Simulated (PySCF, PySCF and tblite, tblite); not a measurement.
# C3H4O2: conformers and averaged spectra, part 2 of 2

PySCF and tblite. Atoms count from 0.

## 8. Couplings, conformer 2: B3LYP/pcJ-1

What the job is given:

```
{"job": {"xc": "B3LYP", "basis": "pcJ-1", "kind": "j"}, "charge": 0, "multiplicity": 1}
C     -1.311347    -0.187224     0.418561
C     -0.544313    -0.495369    -0.610393
O      0.787001    -0.184924    -0.813611
C      1.525384     0.505150     0.044429
O      1.211862     0.969186     1.098855
H     -2.337698    -0.506386     0.425503
H     -0.958672     0.374511     1.263531
H     -0.897049    -1.060844    -1.462564
H      2.538393     0.591893    -0.389491
```

What it wrote:

```text
coarse grid: 7912 points
cycle   1  E = -266.9391009127  dE =  8.466e-01  |g| = 9.214e-01  |ddm| = 2.495e+00
cycle   2  E = -266.4605134701  dE =  4.786e-01  |g| = 1.828e+00  |ddm| = 1.625e+00
cycle   3  E = -267.0742440526  dE = -6.137e-01  |g| = 3.307e-01  |ddm| = 1.275e+00
cycle   4  E = -267.0926320374  dE = -1.839e-02  |g| = 1.067e-01  |ddm| = 2.455e-01
cycle   5  E = -267.0943100579  dE = -1.678e-03  |g| = 2.720e-02  |ddm| = 5.698e-02
cycle   6  E = -267.0944476209  dE = -1.376e-04  |g| = 1.018e-02  |ddm| = 2.050e-02
cycle   7  E = -267.0944713874  dE = -2.377e-05  |g| = 3.015e-03  |ddm| = 8.690e-03
cycle   8  E = -267.0944733844  dE = -1.997e-06  |g| = 5.921e-04  |ddm| = 2.206e-03
final grid: 77528 points
cycle   9  E = -267.1546368015  dE = -1.298e-04  |g| = 6.046e-03  |ddm| = 1.336e-02
cycle  10  E = -267.1546297714  dE =  7.030e-06  |g| = 8.383e-03  |ddm| = 7.495e-03
cycle  11  E = -267.1546425092  dE = -1.274e-05  |g| = 1.847e-03  |ddm| = 5.061e-03
cycle  12  E = -267.1546429787  dE = -4.696e-07  |g| = 8.456e-04  |ddm| = 1.389e-03
cycle  13  E = -267.1546430910  dE = -1.122e-07  |g| = 2.836e-04  |ddm| = 5.717e-04
cycle  14  E = -267.1546431064  dE = -1.542e-08  |g| = 3.498e-05  |ddm| = 1.917e-04
cycle  15  E = -267.1546431066  dE = -2.278e-10  |g| = 1.450e-05  |ddm| = 2.966e-05
converged SCF energy = -267.1546431066

Indirect spin-spin couplings (Hz)
  i      j    bonds     total        FC       PSO       DSO        SD
  0 C    1 C    1     89.783    94.656    -9.184     0.186     4.124
  0 C    2 O    2      4.165     2.679     1.952     0.039    -0.505
  0 C    3 C    3      1.842     1.884    -0.166    -0.026     0.151
  0 C    4 O    4     -4.262    -2.811    -0.753    -0.013    -0.685
  0 C    5 H    1    166.322   164.816     0.508     0.601     0.397
  0 C    6 H    1    173.853   172.461     0.208     0.695     0.490
  0 C    7 H    2      6.582     7.804    -0.693    -0.573     0.043
  1 C    2 O    1     27.994    25.899     2.535    -0.134    -0.305
  1 C    3 C    2     -5.014    -4.609    -0.278    -0.066    -0.062
  1 C    4 O    3     -0.211    -0.386    -0.079     0.020     0.234
  1 C    5 H    2      8.013     9.854    -1.319    -0.421    -0.101
  1 C    6 H    2     -7.229    -5.597    -1.170    -0.436    -0.026
  1 C    7 H    1    198.928   197.673    -0.127     0.941     0.441
  1 C    8 H    3      8.934     9.034     0.475    -0.650     0.076
  2 O    3 C    1     39.153    32.307     6.848    -0.152     0.150
  2 O    4 O    2     -6.903     0.112    -7.817    -0.038     0.840
  2 O    5 H    3     -3.989    -4.420     0.226     0.294    -0.089
  2 O    6 H    3     -2.358    -2.745     0.241     0.084     0.063
  2 O    7 H    2    -24.340   -24.618     0.039     0.076     0.163
  2 O    8 H    2    -47.645   -48.420     0.658     0.087     0.030
  3 C    4 O    1     27.721    16.550    13.941    -0.081    -2.688
  3 C    5 H    4     -0.828    -0.640     0.274    -0.427    -0.035
  3 C    6 H    4     -0.516    -0.171    -0.322     0.016    -0.039
  3 C    7 H    3      9.518     9.597     0.525    -0.628     0.026
  3 C    8 H    1    232.161   231.228    -0.732     1.244     0.421
  4 O    5 H    5     -0.553    -0.545    -0.191     0.166     0.017
  4 O    6 H    5      0.479    -0.015     0.771    -0.295     0.018
  4 O    8 H    2     -9.644   -10.896     1.247     0.424    -0.420
  5 H    6 H    2     -3.933    -4.404     3.794    -3.499     0.176
  5 H    7 H    3      9.128     9.552     0.327    -0.700    -0.051
  5 H    8 H    5      1.770     1.912     1.644    -1.821     0.035
  6 H    7 H    3     16.664    16.827     2.857    -3.295     0.276
  6 H    8 H    5      0.804     0.999     1.558    -1.751    -0.001
  7 H    8 H    4      1.320     1.402     1.907    -1.998     0.008
```

It took 33 s on 1 thread of Arm Neoverse N1, shared host; peak memory 0.73 GiB.

In short: HOMO -7.49 eV, LUMO -0.87 eV; dipole 1.81 D.

## 9. Excited states, conformer 1: CAM-B3LYP/def2-SVPD in chloroform

What the job is given:

```
{"job": {"xc": "CAM-B3LYP", "basis": "def2-SVPD", "nstates": 6, "ntriplets": 0, "solvent": "chloroform", "kind": "uv"}, "charge": 0, "multiplicity": 1}
C     -1.711332     0.358702    -0.458000
C     -0.514017    -0.190998    -0.520016
O      0.614175     0.519965    -0.159837
C      1.795675    -0.082020    -0.239982
O      2.010951    -1.200860    -0.597306
H     -2.584073    -0.199031    -0.739402
H     -1.846345     1.372821    -0.126367
H     -0.321501    -1.205300    -0.845590
H      2.570027     0.632716     0.084071
```

What it wrote:

```text
coarse grid: 7912 points
cycle   1  E = -266.6522502781  dE =  9.110e-01  |g| = 8.516e-01  |ddm| = 4.761e+00
cycle   2  E = -266.5099480308  dE =  1.423e-01  |g| = 1.257e+00  |ddm| = 2.103e+00
cycle   3  E = -266.7932507879  dE = -2.833e-01  |g| = 1.378e-01  |ddm| = 1.290e+00
cycle   4  E = -266.7961789135  dE = -2.928e-03  |g| = 5.916e-02  |ddm| = 1.419e-01
cycle   5  E = -266.7967961929  dE = -6.173e-04  |g| = 8.869e-03  |ddm| = 5.195e-02
cycle   6  E = -266.7968119197  dE = -1.573e-05  |g| = 4.236e-03  |ddm| = 1.916e-02
cycle   7  E = -266.7968162873  dE = -4.368e-06  |g| = 8.781e-04  |ddm| = 6.003e-03
final grid: 77528 points
cycle   8  E = -266.8568690320  dE = -2.259e-05  |g| = 2.787e-03  |ddm| = 6.241e-02
cycle   9  E = -266.8568688729  dE =  1.591e-07  |g| = 3.128e-03  |ddm| = 6.804e-03
cycle  10  E = -266.8568707672  dE = -1.894e-06  |g| = 3.491e-04  |ddm| = 3.309e-03
cycle  11  E = -266.8568707905  dE = -2.328e-08  |g| = 1.441e-04  |ddm| = 5.730e-04
cycle  12  E = -266.8568707945  dE = -3.950e-09  |g| = 6.952e-05  |ddm| = 2.315e-04
cycle  13  E = -266.8568707955  dE = -1.006e-09  |g| = 1.508e-05  |ddm| = 6.858e-05
cycle  14  E = -266.8568707955  dE = -6.730e-11  |g| = 4.827e-06  |ddm| = 2.415e-05
converged SCF energy = -266.8568707955

Static polarisability (au): isotropic 55.222, principal 35.809 49.486 80.370

Singlet excitations
state   eV       nm        f      main configurations
  1   5.8916    210.4   0.00199   H-1->L 0.82, H-1->L+2 0.16
  2   6.4459    192.3   0.51860   H->L 0.97
  3   7.5015    165.3   0.06838   H->L+1 0.76, H->L+3 0.20
  4   7.8329    158.3   0.08653   H->L+2 0.96
  5   8.2321    150.6   0.00060   H-2->L 0.80
  6   8.3226    149.0   0.00231   H->L+4 0.71, H-2->L 0.08
```

Run time: 18 s. Hardware: 1 thread of Arm Neoverse N1, shared host; peak memory 0.64 GiB.

This run: HOMO -9.00 eV, LUMO 0.41 eV; dipole 2.23 D; S1 5.89 eV.

## 10. Excited states, conformer 2: CAM-B3LYP/def2-SVPD in chloroform

What the job is given:

```
{"job": {"xc": "CAM-B3LYP", "basis": "def2-SVPD", "nstates": 6, "ntriplets": 0, "solvent": "chloroform", "kind": "uv"}, "charge": 0, "multiplicity": 1}
C     -1.311347    -0.187224     0.418561
C     -0.544313    -0.495369    -0.610393
O      0.787001    -0.184924    -0.813611
C      1.525384     0.505150     0.044429
O      1.211862     0.969186     1.098855
H     -2.337698    -0.506386     0.425503
H     -0.958672     0.374511     1.263531
H     -0.897049    -1.060844    -1.462564
H      2.538393     0.591893    -0.389491
```

What it wrote:

```text
coarse grid: 7912 points
cycle   1  E = -266.6485032333  dE =  9.130e-01  |g| = 8.439e-01  |ddm| = 4.632e+00
cycle   2  E = -266.5090991177  dE =  1.394e-01  |g| = 1.245e+00  |ddm| = 2.016e+00
cycle   3  E = -266.7877373684  dE = -2.786e-01  |g| = 1.388e-01  |ddm| = 1.216e+00
cycle   4  E = -266.7907080733  dE = -2.971e-03  |g| = 5.771e-02  |ddm| = 1.517e-01
cycle   5  E = -266.7912926681  dE = -5.846e-04  |g| = 1.015e-02  |ddm| = 5.037e-02
cycle   6  E = -266.7913131298  dE = -2.046e-05  |g| = 4.653e-03  |ddm| = 1.658e-02
cycle   7  E = -266.7913183795  dE = -5.250e-06  |g| = 8.578e-04  |ddm| = 6.352e-03
final grid: 77528 points
cycle   8  E = -266.8519210309  dE = -2.231e-05  |g| = 2.809e-03  |ddm| = 5.047e-02
cycle   9  E = -266.8519207473  dE =  2.836e-07  |g| = 3.257e-03  |ddm| = 7.154e-03
cycle  10  E = -266.8519227393  dE = -1.992e-06  |g| = 3.527e-04  |ddm| = 3.189e-03
cycle  11  E = -266.8519227621  dE = -2.277e-08  |g| = 1.518e-04  |ddm| = 5.601e-04
cycle  12  E = -266.8519227660  dE = -3.963e-09  |g| = 7.470e-05  |ddm| = 2.348e-04
cycle  13  E = -266.8519227672  dE = -1.122e-09  |g| = 1.127e-05  |ddm| = 7.166e-05
cycle  14  E = -266.8519227672  dE = -3.683e-11  |g| = 3.669e-06  |ddm| = 2.353e-05
converged SCF energy = -266.8519227672

Static polarisability (au): isotropic 52.545, principal 35.825 56.656 65.153

Singlet excitations
state   eV       nm        f      main configurations
  1   5.6849    218.1   0.00234   H-1->L 0.88, H-1->L+2 0.09
  2   6.3871    194.1   0.22244   H->L 0.98
  3   7.4609    166.2   0.05363   H->L+1 0.81, H->L+4 0.15
  4   8.0021    154.9   0.18175   H->L+2 0.95
  5   8.1866    151.4   0.00371   H-1->L+2 0.62, H->L+3 0.12, H-4->L 0.12
  6   8.2866    149.6   0.02222   H->L+3 0.78, H-1->L+2 0.11
```

It took 16 s on 1 thread of Arm Neoverse N1, shared host; peak memory 0.65 GiB.

This run: HOMO -9.07 eV, LUMO 0.48 eV; dipole 2.28 D; S1 5.68 eV.

## 11. The ensemble: properties at wB97X-D/pcSseg-1 in chloroform

What the job is given:

```
{"job": {"study": "conf", "smiles": "C=COC=O", "search": {"seed": 3255, "n_embed": 90, "ff_keep": 18, "window": 3.0, "nmax": 10, "temps": [150, 200, 250, 298.15, 400], "t_ref": 298.15, "order": 0.001}, "level": {"nmr": {"xc": "wB97X-D", "basis": "pcSseg-1", "solvent": "chloroform"}, "sp": {"xc": "CAM-B3LYP", "basis": "def2-TZVP", "solvent": "chloroform"}, "j": {"xc": "B3LYP", "basis": "pcJ-1"}, "uv": {"xc": "CAM-B3LYP", "basis": "def2-SVPD", "nstates": 6, "ntriplets": 0, "solvent": "chloroform"}}, "kind": "conf"}, "charge": 0, "multiplicity": 1}
C     -1.711332     0.358702    -0.458000
C     -0.514017    -0.190998    -0.520016
O      0.614175     0.519965    -0.159837
C      1.795675    -0.082020    -0.239982
O      2.010951    -1.200860    -0.597306
H     -2.584073    -0.199031    -0.739402
H     -1.846345     1.372821    -0.126367
H     -0.321501    -1.205300    -0.845590
H      2.570027     0.632716     0.084071
```

What it wrote:

```text
conformer  sym    E(xTB)   E(DFT)   G(298.15 K)  weight  dipole/D
    1     Cs      0.000    0.000    0.000   0.9945    2.126
    2     Cs      0.949    3.076    3.077   0.0055    2.259

mean shielding (ppm) by class
class atoms           150 K      200 K      250 K   298.15 K      400 K
  0 C  0             81.072      81.07      81.06     81.041     80.959
  1 C  1             38.765     38.763     38.755     38.739     38.672
  2 O  2             83.876     83.881     83.901     83.942     84.112
  3 C  3             21.383     21.382     21.379     21.371     21.338
  4 O  4            -83.591    -83.601     -83.64    -83.724    -84.069
  5 H  5             26.571     26.571     26.571     26.571     26.569
  6 H  6             26.396     26.396     26.394     26.389     26.371
  7 H  7             23.781     23.781     23.783     23.788     23.807
  8 H  8             23.679     23.679     23.679     23.678     23.676
```

The search (ETKDG, MMFF94s, GFN2-xTB) embedded 90 structures, kept 2 distinct ones after the force field and 2 after xTB; 2 were carried on (window 3.0 kcal/mol at the search's own energies). Energies: CAM-B3LYP/def2-TZVP in chloroform with D3(BJ).

Conformer by conformer (298 K):

```tsv
no.	group	mirror pair	ΔE xTB	ΔE DFT	ΔG	weight (%)	μ (D)	C0–C1–O2–C3 (°)	C1–O2–C3–O4 (°)	A, B, C (GHz)
1	Cs	no	0.00	0.00	0.00	99.4	2.13	180	0	21.11, 3.18, 2.77
2	Cs	no	0.95	3.08	3.08	0.6	2.26	0	0	10.76, 4.78, 3.31
```

Energies in kcal/mol. ΔG holds xTB vibrations and rotation, symmetry numbers and mirror pairs.

Weights (%) by temperature:

```tsv
no.	150 K	200 K	250 K	298 K	400 K
1	100.0	100.0	99.8	99.4	98.0
2	0.0	0.0	0.2	0.6	2.0
```

Other ways of weighting, at the same temperature:

```tsv
scheme	1	2	mean μ (D)
DFT free energy	99	1	2.13
DFT energy, symmetry counted	99	1	2.13
DFT energy alone	99	1	2.13
xTB energy, symmetry counted	83	17	2.15
xTB free energy	83	17	2.15
lowest conformer only	100	0	2.13
equal weights	50	50	2.19
```

Shifts against references run at the same level ($^{13}$C TMS 187.7, $^{1}$H TMS 31.81 ppm of shielding), by class of atoms, at 298 K:

```tsv
atoms	environment	no. 1	no. 2	average
C3	ester carbonyl carbon	166.3	168.6	166.3
C1	alkene carbon bearing oxygen	149.0	153.7	149.0
C0	β carbon of an enol-ether or enamine type C=C	106.6	112.4	106.7
H8	hydrogen on an ester carbonyl carbon	8.13	8.30	8.13
H7	hydrogen on an alkene carbon bearing oxygen	8.03	6.69	8.02
H6	hydrogen on a β carbon of an enol-ether or enamine type C=C	5.42	6.68	5.42
H5	hydrogen on a β carbon of an enol-ether or enamine type C=C	5.24	5.36	5.24
O4	ester carbonyl oxygen	-83.6 (σ)	-107.8 (σ)	-83.7 (σ)
O2	ester alkoxy oxygen	83.9 (σ)	95.8 (σ)	83.9 (σ)
```

Couplings (Hz, B3LYP/pcJ-1; one pair named for each class), from conformers that hold 100 % of the weight:

```tsv
pair	bonds	no. 1	no. 2	average
C3–H8	1	234.9	232.2	234.9
C1–H7	1	196.9	198.9	196.9
C0–H5	1	173.4	166.3	173.4
C0–H6	1	164.0	173.8	164.0
C0–C1	1	97.4	89.8	97.3
O2–C3	1	37.7	39.1	37.7
C3–O4	1	27.2	27.7	27.2
C1–O2	1	23.1	28.0	23.1
O2–H8	2	-46.8	-47.6	-46.8
C0–O2	2	-11.0	4.2	-10.9
C1–H5	2	10.0	8.0	10.0
O4–H8	2	-9.7	-9.6	-9.7
C0–H7	2	9.2	6.6	9.2
C1–H6	2	-8.2	-7.2	-8.2
O2–O4	2	-7.3	-6.9	-7.3
H5–H6	2	-2.7	-3.9	-2.7
H6–H7	3	15.4	16.7	15.4
O2–H5	3	-11.7	-4.0	-11.6
H5–H7	3	7.8	9.1	7.8
C1–H8	3	5.9	8.9	5.9
C3–H7	3	4.0	9.5	4.1
O2–H6	3	-3.6	-2.4	-3.6
C1–O4	3	-2.5	-0.2	-2.5
H7–H8	4	-1.1	1.3	-1.1
C0–O4	4	-0.7	-4.3	-0.7
C3–H5	4	0.5	-0.8	0.5
```

Effective distances for nuclear Overhauser effects, ⟨r⁻⁶⟩^(−1/6) over all pairs of two classes (Å): H5···H6 1.84; H5···H7 2.48; H6···H7 3.08; H7···H8 3.55; H6···H8 4.48.

Lowest and brightest singlet by conformer (CAM-B3LYP/def2-SVPD in chloroform): no. 1 5.89 and 6.45 eV; no. 2 5.68 and 6.39 eV.

## 12. What came out

The summary covers parts 1 to 2.

```
                                                 quantity                                                value
                                               conformers  2; the first in weight is no. 1 (Cs), 99 % at 298 K
                                  root-mean-square dipole                                               2.13 D
averaged $^{13}$C shifts (wB97X-D/pcSseg-1 in chloroform)                              166.3, 149.0, 106.7 ppm
 averaged $^{1}$H shifts (wB97X-D/pcSseg-1 in chloroform)                           8.13, 8.02, 5.42, 5.24 ppm
```

In words: At 298 K conformer 1 holds 99 % of the ensemble (100 % at 150 K, 98 % at 400 K). Among vicinal couplings, O2–H5 differs most between the conformers listed (-11.7 for no. 1, -4.0 for no. 2; average -11.6 Hz).
